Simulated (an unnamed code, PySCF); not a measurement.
Gas-phase reaction (SMILES): CC/C=C(\C)CC [(E)-3-methylhex-3-ene] + 5 C (CH4) -> C=C (C2H4) [ethene] + 5 CC (C2H6); bond separation energy.

Structures are relaxed separately at B3LYP-D3(BJ)/def2-TZVP in the unnamed code, one conformer each, not searched for the lowest. Cores are frozen in the correlated levels unless marked. Spin-orbit coupling is left out. Non-relativistic. Basis-set limits of correlation are two-point, X^-3; Hartree-Fock from the larger set. [CCSD(T)-MP2]/basis is that difference in the basis named. Thermal terms are rigid-rotor harmonic-oscillator values from B3LYP-D3(BJ) frequencies (unnamed code or PySCF) at 298.15 K and 1 atm. 1 Eh = 627.5095 kcal/mol.

```json
[
 {"species": "CC/C=C(\\C)CC", "E, RI-MP2/CBS(cc-pVTZ,cc-pVQZ)+[CCSD(T)-MP2]/cc-pVTZ (unnamed code) (Eh)": "-274.79070", "E, PBE/def2-TZVPD (unnamed code) (Eh)": "-274.86348", "H - E (Eh)": "0.20335"},
 {"species": "C (CH4)", "E, RI-MP2/CBS(cc-pVTZ,cc-pVQZ)+[CCSD(T)-MP2]/cc-pVTZ (unnamed code) (Eh)": "-40.46125", "E, PBE/def2-TZVPD (unnamed code) (Eh)": "-40.46301", "H - E (Eh)": "0.04840"},
 {"species": "C=C (C2H4)", "E, RI-MP2/CBS(cc-pVTZ,cc-pVQZ)+[CCSD(T)-MP2]/cc-pVTZ (unnamed code) (Eh)": "-78.47961", "E, PBE/def2-TZVPD (unnamed code) (Eh)": "-78.50050", "H - E (Eh)": "0.05494"},
 {"species": "CC (C2H6)", "E, RI-MP2/CBS(cc-pVTZ,cc-pVQZ)+[CCSD(T)-MP2]/cc-pVTZ (unnamed code) (Eh)": "-79.71807", "E, PBE/def2-TZVPD (unnamed code) (Eh)": "-79.73096", "H - E (Eh)": "0.07887"}
]
```

### Question
Work out ΔE and ΔH at 298.15 K at the first level, then ΔH at the second.

### Answer

1. ΔE = [(-78.47961) + 5×(-79.71807)] - [(-274.79070) + 5×(-40.46125)] = 0.02699 Eh = 16.9 kcal/mol at RI-MP2/CBS(cc-pVTZ,cc-pVQZ)+[CCSD(T)-MP2]/cc-pVTZ.
2. The terms H - E add up to 0.00394 Eh, so ΔH = (0.02699 + (0.00394))×627.5095 = 19.4 kcal/mol.
3. At PBE/def2-TZVPD the same steps give ΔE = 14.6 and ΔH = 17.0 kcal/mol, a shift of -2.4 from the first level.
4. Tabulated enthalpies of formation (CC/C=C(\C)CC -18.4 kcal/mol, CRC Handbook; C (CH4) -17.8 kcal/mol, ATcT 1.112; C=C (C2H4) 12.6 kcal/mol, ATcT 1.112; CC (C2H6) -20.0 kcal/mol, ATcT 1.112) give ΔH = 20.0, so the errors are -0.6 and -3.0 kcal/mol; the tables hold anharmonic motion, scalar relativity, and any other conformers, which both levels lack, and core correlation, which the frozen-core level lacks. G2/97 and CRC values are older and not checked against later work.
